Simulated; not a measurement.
Input:

Input:
```yaml
crystal:
  periodic: [false, false, false]
  atoms:
    - {symbol: O, position_ang: [0.10099332, 1.41619481, -0.12530546]}
    - {symbol: C, position_ang: [0.01300559, 0.17658011, 0.33465754]}
    - {symbol: H, position_ang: [0.00807600, 0.08873082, 1.47459969]}
    - {symbol: C, position_ang: [-1.30474202, -0.54356908, -0.09708198]}
    - {symbol: C, position_ang: [1.21402198, -0.72345292, -0.10005249]}
    - {symbol: H, position_ang: [-1.34154249, -0.59203777, -1.19230692]}
    - {symbol: H, position_ang: [1.24099077, -0.77647585, -1.19535263]}
    - {symbol: H, position_ang: [-2.15658108, 0.05414601, 0.23939424]}
    - {symbol: H, position_ang: [2.14294415, -0.25291535, 0.23432359]}
    - {symbol: H, position_ang: [-1.40344546, -1.56235804, 0.30983993]}
    - {symbol: H, position_ang: [1.16789825, -1.74599699, 0.30680741]}
basis:
  gaussian:
    orbitals: cc-pVTZ
hamiltonian:
  xc: pbe
total_charge: -1
magnetization: {spin_polarized: false}
correlation: {method: rpa, electrons: outside_noble_gas}
```

Q: Which total energy does the run end on?

A: -193.80056 Eh (RPA@PBE/cc-pVTZ). The basis has 218 functions.
